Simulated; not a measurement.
C3H6O3 (`COCOC=O`), relaxed with RKS PBE-D4/def2-SVP in the Gaussian-basis code of the program from a rough embedded geometry. The force threshold is 0.03 eV/Å; the program also tests the step.

The species carries charge 0 and has multiplicity 1.

Start:

```xyz
12

C    -1.943    0.105    0.440
O    -0.626   -0.202    0.782
C     0.311    0.532    0.021
O     1.678    0.120    0.356
C     2.217   -0.820   -0.428
O     1.716   -1.308   -1.462
H    -2.653   -0.388    1.078
H    -2.146   -0.156   -0.626
H    -2.130    1.202    0.595
H     0.227    1.623    0.278
H     0.163    0.405   -1.012
H     3.187   -1.112   -0.022
```

Task: By how much does the energy fall, and how many steps does the optimiser take? (Estimate.)

Result: Computed: 9.27 kcal/mol, in 45 steps, 9 of them rejected.

Task: Which bonds change most? (An estimate is asked.)

Result: the program gave: C3–H11 from 1.051 to 1.114 Å; C5–O6 from 1.248 to 1.210 Å; O2–C3 from 1.413 to 1.377 Å; C1–H7 from 1.075 to 1.106 Å.

Task: Give the relaxed structure. (Estimate.)

Result: Computed: 
```xyz
12

C    -1.584   -0.230    0.386
O    -0.733    0.725    1.005
C     0.407    1.040    0.301
O     1.421   -0.006    0.395
C     1.567   -0.835   -0.664
O     0.941   -0.806   -1.699
H    -2.530   -0.242    0.961
H    -1.147   -1.254    0.404
H    -1.798    0.037   -0.674
H     0.866    1.918    0.791
H     0.210    1.222   -0.781
H     2.381   -1.569   -0.425
```
